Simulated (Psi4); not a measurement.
# U-wB97X-D/def2-QZVPP (density fitting, sweep point 12) run of C2H2F (SMILES C=[C]F), part 2 of 2

Psi4 1.11. Earlier steps stand in the parts before.

## (3) The singlet anion, same level

Input file job.py:

```python
import psi4

psi4.set_memory('1600 MB')
psi4.set_num_threads(1)
psi4.set_output_file('c2h2f.out', False)

geom = psi4.geometry("""
-1 1
C      0.488200    -0.200400     0.008400
C     -0.592700     0.393700     0.447100
F     -1.725600     0.629500    -0.148900
H      0.534700    -0.590400    -1.005400
H      1.345200    -0.306200     0.657500
symmetry c1
""")

psi4.set_options(dict(basis='def2-QZVPP', puream=True, scf_type='df', dft_radial_points=99, dft_spherical_points=590))

e = psi4.energy('WB97X-D')
print(f'total energy {e:.8f} hartree = {e * 27.211386:.5f} eV')
for k, v in sorted(psi4.core.scalar_variables().items()):
    print(f'{k:45s} {v:18.10f}')
```

Launch:

```
$ python job.py
```

c2h2f.out:

```text
Psi4 1.11 release

   => Loading Basis Set <=

    Name: DEF2-QZVPP
    Role: ORBITAL
    Keyword: BASIS

   => WB97X-D: Empirical Dispersion <=

    Chai and Head-Gordon Dispersion Correction

        s6 =       1.000000

         ---------------------------------------------------------
                                   SCF
                              RKS Reference
                        1 Threads,   1525 MiB Core
         ---------------------------------------------------------

  ==> Geometry <==

    Molecular point group: c1
    Full point group: C1

    Geometry (in Angstrom), charge = -1, multiplicity = 1:

       Center              X                  Y                   Z               Mass
    ------------   -----------------  -----------------  -----------------  -----------------
         C            1.202266650637    -0.497540068670    -0.042395591075    12.000000000000
         C            0.121366650637     0.096559931330     0.396304408925    12.000000000000
         F           -1.011533349363     0.332359931330    -0.199695591075    18.998403162730
         H            1.248766650637    -0.887540068670    -1.056195591075     1.007825032230
         H            2.059266650637    -0.603340068670     0.606704408925     1.007825032230

  Running in c1 symmetry.

  Rotational constants: A =      3.88449  B =      0.34426  C =      0.31623 [cm^-1]
  Rotational constants: A = 116454.21470  B =  10320.62479  C =   9480.43208 [MHz]
  Nuclear repulsion =   60.961139739115154

  Charge       = -1
  Multiplicity = 1
  Electrons    = 24
  Nalpha       = 12
  Nbeta        = 12

  ==> Algorithm <==

  SCF Algorithm Type is DF.
  DIIS enabled.
  MOM disabled.
  Fractional occupation disabled.
  Guess Type is SAD.
  Energy threshold   = 1.00e-06
  Density threshold  = 1.00e-06
  Integral threshold = 1.00e-12

  ==> Primary Basis <==

  Basis Set: DEF2-QZVPP
    Blend: DEF2-QZVPP
    Number of shells: 71
    Number of basis functions: 231
    Number of Cartesian functions: 286
    Spherical Harmonics?: true
    Max angular momentum: 4

  ==> DFT Potential <==

   => LibXC <=

    Version 7.1.2

   => Composite Functional: WB97X-D <=

    wB97X-D Hyb-GGA Exchange-Correlation Functional

    Deriv               =              1
    GGA                 =           TRUE
    Meta                =          FALSE

    Exchange Hybrid     =           TRUE
    MP2 Hybrid          =          FALSE

   => Exchange-Correlation Functionals <=

    1.0000   wB97X-D range-separated functional

   => Exact (HF) Exchange <=

    0.7780            HF,LR [omega = 0.2000]
    0.2220               HF

   => LibXC Density Thresholds  <==

    XC_HYB_GGA_XC_WB97X_D:  1.00E-14

   => Molecular Quadrature <=

    Radial Scheme          =       TREUTLER
    Pruning Scheme         =           NONE
    Nuclear Scheme         =       TREUTLER

    Blocking Scheme        =         OCTREE
    BS radius alpha        =              1
    Pruning alpha          =              1
    Radial Points          =             99
    Spherical Points       =            590
    Total Points           =         282120
    Total Blocks           =           2097
    Max Points             =            256
    Max Functions          =            230
    Weights Tolerance      =       1.00E-15

   => Loading Basis Set <=

    Name: (DEF2-QZVPP AUX)
    Role: JKFIT
    Keyword: DF_BASIS_SCF

  ==> Integral Setup <==

  DFHelper Memory: AOs need 0.317 GiB; user supplied 0.317 GiB.
  SCF_SUBTYPE=INCORE selected. In-core MEM_DF algorithm will be used.
  Using in-core AOs.

  ==> MemDFJK: Density-Fitted J/K Matrices <==

    J tasked:                   Yes
    K tasked:                   Yes
    wK tasked:                  Yes
    Omega:                2.000E-01
    Memory [MiB]:               324
    Algorithm:                 Core
    Schwarz Cutoff:           1E-12
    Mask sparsity (%):       2.6161
    Fitting Condition:        1E-10

   => Auxiliary Basis Set <=

  Basis Set: (DEF2-QZVPP AUX)
    Blend: DEF2-UNIVERSAL-JKFIT
    Number of shells: 87
    Number of basis functions: 263
    Number of Cartesian functions: 311
    Spherical Harmonics?: true
    Max angular momentum: 4

  Cached 50.0% of DFT collocation blocks in 0.733 [GiB].

  Minimum eigenvalue in the overlap matrix is 9.1078771264E-05.
  Reciprocal condition number of the overlap matrix is 1.1392302212E-05.
    Using symmetric orthogonalization.

  ==> Pre-Iterations <==

  SCF Guess: Superposition of Atomic Densities via on-the-fly atomic UHF (no occupation information).

   -------------------------
    Irrep   Nso     Nmo
   -------------------------
     A        231     231
   -------------------------
    Total     231     231
   -------------------------

  ==> Iterations <==

                           Total Energy        Delta E     RMS |[F,P]|

   @DF-RKS iter SAD:  -176.51913927369299   -1.76519e+02   0.00000e+00
   @DF-RKS iter   1:  -176.90575602323105   -3.86617e-01   3.12832e-03 ADIIS/DIIS
   @DF-RKS iter   2:  -176.99470583168261   -8.89498e-02   2.64081e-03 ADIIS/DIIS
   @DF-RKS iter   3:  -177.18387910466794   -1.89173e-01   2.62493e-04 ADIIS/DIIS
   @DF-RKS iter   4:  -177.18531674962219   -1.43764e-03   1.51926e-04 ADIIS/DIIS
   @DF-RKS iter   5:  -177.18579972727326   -4.82978e-04   3.28089e-05 DIIS
   @DF-RKS iter   6:  -177.18586258326292   -6.28560e-05   1.27463e-05 DIIS
   @DF-RKS iter   7:  -177.18587288654481   -1.03033e-05   7.06277e-06 DIIS
   @DF-RKS iter   8:  -177.18587638922332   -3.50268e-06   1.95828e-06 DIIS
   @DF-RKS iter   9:  -177.18587700721343   -6.17990e-07   4.06911e-07 DIIS
  Energy and wave function converged.

  ==> Post-Iterations <==

   Electrons on quadrature grid:
      Ntotal   =   24.0000000942 ; deviation = 9.423e-08

    Orbital Energies [Eh]
    ---------------------

    Doubly Occupied:

       1A    -24.595834     2A    -10.076046     3A    -10.034676
       4A     -1.114059     5A     -0.610404     6A     -0.458872
       7A     -0.346301     8A     -0.336722     9A     -0.325674
      10A     -0.271382    11A     -0.101665    12A     -0.011629

    Virtual:

      13A      0.275989    14A      0.302985    15A      0.321722
      16A      0.325463    17A      0.377981    18A      0.384819
      19A      0.397830    20A      0.466442    21A      0.468988
      22A      0.498199    23A      0.537842    24A      0.593065
      25A      0.615607    26A      0.648561    27A      0.655671
      28A      0.698250    29A      0.725244    30A      0.728831
      31A      0.783271    32A      0.854825    33A      0.876544
      34A      0.918963    35A      0.939445    36A      0.954943
      37A      0.987743    38A      1.027842    39A      1.039315
      40A      1.062336    41A      1.110758    42A      1.134802
      43A      1.160845    44A      1.165671    45A      1.168355
      46A      1.214623    47A      1.228300    48A      1.270344
      49A      1.309752    50A      1.349878    51A      1.382132
      52A      1.418466    53A      1.485577    54A      1.657101
      55A      1.734530    56A      1.753741    57A      1.821140
      58A      1.929448    59A      1.938779    60A      1.947734
      61A      1.986930    62A      1.987832    63A      2.043200
      64A      2.069645    65A      2.085988    66A      2.131563
      67A      2.135333    68A      2.194814    69A      2.213874
      70A      2.245423    71A      2.277183    72A      2.293454
      73A      2.349853    74A      2.360297    75A      2.385100
      76A      2.401727    77A      2.477249    78A      2.548520
      79A      2.552174    80A      2.599279    81A      2.630268
      82A      2.656388    83A      2.666890    84A      2.735790
      85A      2.758777    86A      2.805174    87A      2.805355
      88A      2.848600    89A      2.882719    90A      2.930471
      91A      2.972357    92A      3.004869    93A      3.064549
      94A      3.122256    95A      3.208271    96A      3.300215
      97A      3.364875    98A      3.446847    99A      3.575584
     100A      3.582213   101A      3.734538   102A      3.756227
     103A      3.792972   104A      3.880377   105A      4.007448
     106A      4.014307   107A      4.065814   108A      4.142162
     109A      4.298586   110A      4.401242   111A      4.444712
     112A      4.472906   113A      4.670470   114A      4.673327
     115A      4.802332   116A      4.933696   117A      5.014014
     118A      5.066824   119A      5.170769   120A      5.198161
     121A      5.329363   122A      5.334787   123A      5.368475
     124A      5.368985   125A      5.469436   126A      5.563660
     127A      5.563874   128A      5.623080   129A      5.709354
     130A      5.770498   131A      5.790244   132A      5.824179
     133A      5.844452   134A      5.902311   135A      5.942559
     136A      6.070316   137A      6.096515   138A      6.106293
     139A      6.199940   140A      6.228740   141A      6.255675
     142A      6.292142   143A      6.297624   144A      6.340505
     145A      6.358158   146A      6.373813   147A      6.428020
     148A      6.442047   149A      6.486533   150A      6.498269
     151A      6.574219   152A      6.613703   153A      6.620664
     154A      6.667055   155A      6.671106   156A      6.735085
     157A      6.848360   158A      6.888863   159A      6.916242
     160A      6.948928   161A      7.085561   162A      7.134702
     163A      7.164869   164A      7.185484   165A      7.280118
     166A      7.320129   167A      7.460518   168A      7.604462
     169A      7.701383   170A      7.789910   171A      7.807857
     172A      7.834056   173A      7.871129   174A      7.912111
     175A      7.966618   176A      7.987066   177A      8.037987
     178A      8.130358   179A      8.224904   180A      8.361609
     181A      8.419676   182A      8.498725   183A      8.536969
     184A      8.597551   185A      8.659040   186A      8.712281
     187A      8.768253   188A      8.952081   189A      9.014816
     190A      9.136531   191A      9.272507   192A      9.445392
     193A      9.735876   194A      9.983741   195A     10.024853
     196A     10.181420   197A     10.220406   198A     10.268145
     199A     10.860078   200A     11.074228   201A     11.114153
     202A     11.705865   203A     11.705976   204A     11.749476
     205A     11.755715   206A     11.940253   207A     12.144808
     208A     12.179201   209A     12.538843   210A     12.612497
     211A     12.784770   212A     13.277109   213A     14.883663
     214A     14.887459   215A     15.193036   216A     15.194035
     217A     15.218497   218A     15.924450   219A     16.019850
     220A     16.168418   221A     16.186101   222A     16.488017
     223A     16.652353   224A     16.975616   225A     17.239054
     226A     28.283156   227A     29.372354   228A     54.870970
     229A    147.348966   230A    148.513400   231A    285.997732

    Final Occupation by Irrep:
              A
    DOCC [    12 ]
    NA   [    12 ]
    NB   [    12 ]

  @DF-RKS Final Energy:  -177.18587700721343

   => Energetics <=

    Nuclear Repulsion Energy =             60.9611397391151542
    One-Electron Energy =                -369.2251095094783295
    Two-Electron Energy =                 146.5166194399797064
    DFT Exchange-Correlation Energy =     -15.4379986808490965
    Empirical Dispersion Energy =          -0.0005279959808498
    VV10 Nonlocal Energy =                  0.0000000000000000
    Total Energy =                       -177.1858770072134348

Computation Completed

Properties will be evaluated at   0.000000,   0.000000,   0.000000 [a0]

Properties computed using the SCF density matrix

 Multipole Moments:

 ------------------------------------------------------------------------------------
     Multipole            Electronic (a.u.)      Nuclear  (a.u.)        Total (a.u.)
 ------------------------------------------------------------------------------------

 L = 1.  Multiply by 2.5417464519 to convert [e a0] to [Debye]
 Dipole X            :         -4.4970781            4.0554146           -0.4416635
 Dipole Y            :          1.5468137           -1.7111878           -0.1643741
 Dipole Z            :         -0.6989571           -0.2330006           -0.9319577
 Magnitude           :                                                    1.0443326

 ------------------------------------------------------------------------------------

	total time  =         27 seconds =       0.45 minutes
```

On the terminal:

```text
total energy -177.18587701 hartree = -4821.47329 eV
CURRENT ENERGY                                   -177.1858770072
CURRENT REFERENCE ENERGY                         -177.1858770072
DD SOLVATION ENERGY                                 0.0000000000
DFT FUNCTIONAL TOTAL ENERGY                      -177.1853490112
DFT TOTAL ENERGY                                 -177.1858770072
DFT VV10 ENERGY                                     0.0000000000
DFT XC ENERGY                                     -15.4379986808
DISPERSION CORRECTION ENERGY                       -0.0005279960
GRID ELECTRONS ALPHA                               12.0000000471
GRID ELECTRONS BETA                                12.0000000471
GRID ELECTRONS TOTAL                               24.0000000942
NUCLEAR REPULSION ENERGY                           60.9611397391
ONE-ELECTRON ENERGY                              -369.2251095095
PCM POLARIZATION ENERGY                             0.0000000000
PE ENERGY                                           0.0000000000
SCF ITERATION ENERGY                             -177.1858770072
SCF ITERATIONS                                      9.0000000000
SCF TOTAL ENERGY                                 -177.1858770072
TWO-ELECTRON ENERGY                               146.5166194400
WB97X-D DISPERSION CORRECTION ENERGY               -0.0005279960
XC GRID RADIAL POINTS                              99.0000000000
XC GRID SPHERICAL POINTS                          590.0000000000
XC GRID TOTAL POINTS                           282120.0000000000
```

Wall time 29 s (1 thread of Intel Xeon Platinum 8488C (Sapphire Rapids), shared host); peak memory 1.3 GiB.

## (4) Results

What follows sums up all 2 parts.

Level: U-wB97X-D/def2-QZVPP (density fitting, sweep point 12).

```
                                                            quantity          value
                                         doublet C2H2F: total energy  -177.16685 Eh
                                        doublet C2H2F: dipole moment         1.00 D
                   doublet C2H2F: HOMO energy (highest over α and β)       -9.64 eV
                    doublet C2H2F: LUMO energy (lowest over α and β)       -0.82 eV
                                    doublet C2H2F: dispersion energy   -1.39 kJ/mol
                                                 doublet C2H2F: ⟨S²⟩          0.763
                                         singlet anion: total energy  -177.18588 Eh
                                          singlet anion: HOMO energy       -0.32 eV
                                          singlet anion: LUMO energy        7.51 eV
singlet anion: HOMO–LUMO gap (to an unbound level, set by the basis)        7.83 eV
                                    singlet anion: dispersion energy   -1.39 kJ/mol
                   vertical electron affinity (to the singlet anion)       0.518 eV
```

What this shows: At fixed nuclei the extra electron is bound by 0.52 eV (11.9 kcal/mol). The basis has no diffuse functions, so the error can be as large as this value.
